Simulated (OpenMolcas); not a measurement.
# CH3 (methyl radical), step by step

We compute a series of 9 runs (UHF/cc-pVTZ, CASSCF(7,7)/cc-pVTZ, CASPT2(7,7)/cc-pVTZ, CASPT2[IPEA 0](7,7)/cc-pVTZ, SC-NEVPT2(7,7)/cc-pVTZ, PC-NEVPT2(7,7)/cc-pVTZ, MC-PDFT[tPBE](7,7)/cc-pVTZ, MC-PDFT[ftPBE](7,7)/cc-pVTZ, and more) of CH3 (methyl radical). 

The calculation is run with OpenMolcas 26.06.

## (1) The molecule

CH3: 4 atoms, total charge 0, spin state doublet. SMILES: `[CH3]`. Geometry: relaxed at PBE0-D4/def2-TZVP.

Bond lengths: C1–H2 1.080 Å, C1–H3 1.080 Å, C1–H4 1.080 Å. Angles: H2–C1–H3 120.0°, H2–C1–H4 120.0°, H3–C1–H4 120.0°.

## (2) The energy at UHF/cc-pVTZ (run 1)

input.xyz

```xyz
4

C      0.000000     0.000000     0.000000
H      0.091200     0.901900     0.587200
H     -0.883200    -0.167600    -0.598700
H      0.792000    -0.734300     0.011400
```

step1.input

```
&gateway
 baslib = $CurrDir
 coord = input.xyz
 basis = cc-pVTZ
 group = NoSym

&seward

&scf
 uhf
 spin = 2
 prorbitals = 1 2
```

The basis set cc-pVTZ is read from a file made from the Basis Set Exchange's data (not shown).

Command:

```sh
export MOLCAS_MEM=1860
pymolcas step1.input > step1.log
```

The program printed:

```text
--- Start Module: gateway ---
[...]
--- Stop Module: gateway /rc=_RC_ALL_IS_WELL_ ---
--- Start Module: seward ---
[...]
      Basis functions           72
--- Stop Module: seward /rc=_RC_ALL_IS_WELL_ ---
[...]
--- Start Module: scf ---
[...]
       Convergence after  10 Iterations
[...]
::    Total SCF energy                                -39.5774361462
[...]
      Total spin, S                                     0.5058622653
[...]
      Total electronic charge=    9.000000
      Total            charge=   -0.000000
[...]
      Dipole Moment (debye):
      Origin of the operator (angstrom)=    0.0000   -0.0000   -0.0000
                   X=  1.5689E-05               Y=  2.7864E-05               Z= -4.3721E-05           Total=  5.4167E-05
      Quadrupole Moment (debye*angstrom):
[...]
--- Stop Module: scf /rc=_RC_ALL_IS_WELL_ ---
[...]
```

It took 3.9 s on 1 thread of Arm Neoverse V1, shared host; peak memory 0.42 GiB.

## (3) The energy at CASSCF(7,7)/cc-pVTZ (run 2)

input.xyz is that of step 2.

step2.input

```
&GATEWAY
 BasLib=$CurrDir
 Coord=input.xyz
 Basis=cc-pVTZ
 Group=NoSym

&SEWARD

&RASSCF
 FileOrb=$CurrDir/step1.UnaOrb
 Spin=2
 Nactel=7 0 0
 Inactive=1
 Ras2=7
 OrbListing=NoCore
 OrbAppear=Compact
```

The basis set cc-pVTZ is read from a file made from the Basis Set Exchange's data (not shown).

Command:

```sh
export MOLCAS_MEM=1860
pymolcas step2.input > step2.log
```

The program printed:

```text
--- Start Module: gateway ---
[...]
--- Stop Module: gateway /rc=_RC_ALL_IS_WELL_ ---
--- Start Module: seward ---
[...]
      Basis functions           72
--- Stop Module: seward /rc=_RC_ALL_IS_WELL_ ---
[...]
--- Start Module: rasscf ---
[...]
      Number of active orbitals                  7
[...]
      Spin quantum number                      0.5
[...]
      Active orbitals                            7
[...]
      Number of CSFs                           784
[...]
      Number of root(s) required                 1
[...]
      Convergence after 13 iterations
[...]
      printout of CI-coefficients larger than  0.05 for root  1
      energy=     -39.632312
      conf/sym  1111111     Coeff  Weight
             1  222u000  -0.98308 0.96644
             8  22udu00  -0.05594 0.00313
            91  2uduud0   0.05472 0.00299
           104  u2duu0d  -0.05472 0.00299
           110  202u020  -0.06002 0.00360
           133  022u002  -0.06001 0.00360
      Natural orbitals and occupation numbers for root  1
      sym 1:   1.978311   1.978310   1.981596   1.000000   0.023784   0.019001   0.018999
      ************************************************************************************************************************
      *                                                    Final results                                                     *
[...]
::    RASSCF root number  1 Total energy:    -39.63231235
[...]
      Total electronic charge=    9.000000
      Total            charge=   -0.000000
[...]
      Dipole Moment (debye):
      Origin of the operator (angstrom)=    0.0000   -0.0000   -0.0000
                   X=  1.6751E-05               Y=  2.7743E-05               Z= -4.1141E-05           Total=  5.2373E-05
      Quadrupole Moment (debye*angstrom):
[...]
--- Stop Module: rasscf /rc=_RC_ALL_IS_WELL_ ---
[...]
```

It took 5.4 s on 1 thread of Arm Neoverse V1, shared host; peak memory 0.42 GiB.

Runs 3 to 8 aren't shown in full; the table further down has their settings and results.

## (4) A single-point energy at MRCI(7,7)/cc-pVTZ (run 9)

input.xyz is that of step 3.

step9.input

```
&GATEWAY
  BasLib=$CurrDir
  Coord=input.xyz
  Basis=cc-pVTZ
  Group=NoSym

&SEWARD

&RASSCF
  FileOrb=$CurrDir/step2.RasOrb
  Spin=2
  Nactel=7 0 0
  Inactive=1
  Ras2=7
  OrbListing=NoCore
  OrbAppear=Compact

&MOTRA
  LumOrb
  Frozen=1

&GUGA
  Electrons=7
  Spin=2
  Inactive=0
  Active=7
  CIAll=1

&MRCI
  SDCI
```

The basis set cc-pVTZ is read from a file made from the Basis Set Exchange's data (not shown).

Command:

```sh
export MOLCAS_MEM=1860
pymolcas step9.input > step9.log
```

The program printed:

```text
--- Start Module: gateway ---
[...]
--- Stop Module: gateway /rc=_RC_ALL_IS_WELL_ ---
[...]
      Basis functions           72
[...]
      Number of active orbitals                  7
[...]
      Spin quantum number                      0.5
[...]
      Active orbitals                            7
[...]
      Number of CSFs                           784
[...]
      Number of root(s) required                 1
[...]
      Convergence after  5 iterations
[...]
      printout of CI-coefficients larger than  0.05 for root  1
      energy=     -39.632312
      conf/sym  1111111     Coeff  Weight
             1  222u000  -0.98308 0.96644
             8  22udu00  -0.05592 0.00313
            91  2uduud0   0.05476 0.00300
           104  u2duu0d  -0.05476 0.00300
           110  202u020  -0.06008 0.00361
           133  022u002  -0.06008 0.00361
      Natural orbitals and occupation numbers for root  1
      sym 1:   1.978312   1.978311   1.981597   1.000000   0.023781   0.019000   0.018999
      ************************************************************************************************************************
      *                                                    Final results                                                     *
[...]
::    RASSCF root number  1 Total energy:    -39.63231235
[...]
      Dipole Moment (debye):
      Origin of the operator (angstrom)=    0.0000   -0.0000   -0.0000
                   X=  1.6976E-05               Y=  2.7844E-05               Z= -4.0971E-05           Total=  5.2365E-05
      Quadrupole Moment (debye*angstrom):
[...]
      *** WARNING: Default frozen orbitals is overwritten by user input.
      *** Default values:   1
[...]
--- Start Module: guga ---
[...]
--- Stop Module: guga /rc=_RC_ALL_IS_WELL_ ---
--- Start Module: mrci ---
[...]
       (But an ACPF correction will be computed)
       USE THE DEFAULT ACPF G-VALUE GFAC=  0.28571428571428570
[...]
      Total electronic charge=    9.000000
      Total            charge=    0.000000
[...]
     ACPF CORRECTION:     -0.00389135
[...]
  CI State   1     Total energy:    -39.75757010     QDav:     -0.00551644     QACPF:     -0.00389135
[...]
--- Stop Module: mrci /rc=_RC_ALL_IS_WELL_ ---
[...]
```

It took 2.4 min on 1 thread of Arm Neoverse V1, shared host; peak memory 0.42 GiB.

## (5) The series

```
run                        level   active rule  inactive  energy (Eh)  dipole moment (D) of the reference  wall time
  1                  UHF/cc-pVTZ             –         –   -39.577436                                0.00      3.9 s
  2          CASSCF(7,7)/cc-pVTZ  full valence         1   -39.632312                                0.00      5.4 s
  3          CASPT2(7,7)/cc-pVTZ  full valence         1   -39.744390                                0.00      4.8 s
  4  CASPT2[IPEA 0](7,7)/cc-pVTZ  full valence         1   -39.746938                                0.00      4.8 s
  5       SC-NEVPT2(7,7)/cc-pVTZ  full valence         1   -39.734005                                0.00      4.8 s
  6       PC-NEVPT2(7,7)/cc-pVTZ  full valence         1   -39.735267                                0.00      4.8 s
  7   MC-PDFT[tPBE](7,7)/cc-pVTZ  full valence         1   -39.775901                                0.00      4.8 s
  8  MC-PDFT[ftPBE](7,7)/cc-pVTZ  full valence         1   -39.796416                                0.00      4.8 s
  9            MRCI(7,7)/cc-pVTZ  full valence         1   -39.757570                                0.00    2.4 min
```

## (6) Outcome

| quantity | value |
| --- | --- |
| run 9, MRCI(7,7)/cc-pVTZ: total energy | -39.75757 Eh |
| run 9, MRCI(7,7)/cc-pVTZ: dipole moment (CASSCF density) | 0.00 D |

Below the UHF energy at the same shape and in the same basis (cc-pVTZ): CASSCF(7,7) -54.9 mEh; CASPT2(7,7) -167.0 mEh; CASPT2[IPEA 0](7,7) -169.5 mEh; SC-NEVPT2(7,7) -156.6 mEh; PC-NEVPT2(7,7) -157.8 mEh; MRCI(7,7) -180.1 mEh. Active-space methods hold only the correlation inside their space unless a perturbation or CI step follows. All runs together took 3 min, the longest 2.4 min.
